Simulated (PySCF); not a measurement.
CHO (SMILES [CH-]=O), charge -1, singlet, at the geometry of the source list (in this run its highest filled SCF level lies above zero, so its values depend strongly on the basis, on diffuse functions most of all). Base run: DF-TPSS/cc-pVDZ (PySCF).

The PySCF input:
```python
from pyscf import gto, scf, dft

mol = gto.Mole()
mol.atom = '''
    O     0.00000000    0.31146300    1.00926000
    C     0.00000000    0.31146300   -0.21085500
    H     0.00000000   -0.62292700   -0.79840500
'''
mol.basis = 'cc-pvdz'
mol.charge = -1
mol.verbose = 4
mol.build()

mf = dft.RKS(mol)
mf.xc = 'tpss'
mf = mf.density_fit(auxbasis='def2-universal-jkfit')
mf.kernel()
mf.analyze()
```

The base run was repeated with changes; each row names its change, and settings that it needs were set with it.

```tsv
change	basis functions	E (Eh)	HOMO (eV)	HOMO-LUMO gap (eV)
base	33	-113.83469	5.23	1.60
basis = 6-31G	20	-113.78251	5.48	1.44
basis = 6-31G*	30	-113.81660	5.49	1.65
basis = def2-SV(P)	30	-113.74561	4.93	1.67
basis = 6-311G**	42	-113.86775	4.81	1.62
basis = 6-311++G**	51	-113.90397	2.81	0.60
basis = aug-pcseg-1	55	-113.85780	2.48	0.25
basis = def2-TZVP	68	-113.90303	3.92	1.63
basis = def2-TZVPP	76	-113.90336	3.93	1.63
basis = def2-TZVPD	86	-113.91251	3.29	1.23
basis = aug-cc-pVTZ	115	-113.91504	2.36	0.19
basis = cc-pVQZ	140	-113.90646	3.96	1.61
basis = def2-QZVP	144	-113.91334	3.68	1.52
```

Totals compare only among sets that treat the same electrons; sets with core potentials leave the core out.
